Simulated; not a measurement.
CH2, SMILES `[CH2]` (charge 0, multiplicity 3).

Cartesian coordinates (Å):
```xyz
3

C     -0.0007     0.2765     0.0000
H      0.9964    -0.1357     0.0000
H     -0.9957    -0.1408     0.0000
```
Charge 0, spin multiplicity 3.

Frozen-core energies in 6-31g from the program at a geometry from PBE0-D3(BJ)/def2-TZVP; the unrestricted HF reference has <S^2> = 2.02 and the T1 diagnostic is 0.006. Full CI uses restricted open-shell orbitals instead, so its frozen core differs slightly; the tiny errors of CCSDT and CCSDT(Q), including the negative sign of the latter, may reflect that difference as much as the methods themselves.

```json
[
 {"level": "HF", "energy (Ha)": "-38.91147", "error against full CI (mHa)": "68.58"},
 {"level": "MP2", "energy (Ha)": "-38.96406", "error against full CI (mHa)": "15.98"},
 {"level": "CCSD", "energy (Ha)": "-38.97922", "error against full CI (mHa)": "0.82"},
 {"level": "CCSD(T)", "energy (Ha)": "-38.97982", "error against full CI (mHa)": "0.22"},
 {"level": "CCSDT", "energy (Ha)": "-38.98001", "error against full CI (mHa)": "0.04"},
 {"level": "CCSDT(Q)", "energy (Ha)": "-38.98007", "error against full CI (mHa)": "-0.02"},
 {"level": "full CI", "energy (Ha)": "-38.98005", "error against full CI (mHa)": "0.00"}
]
```
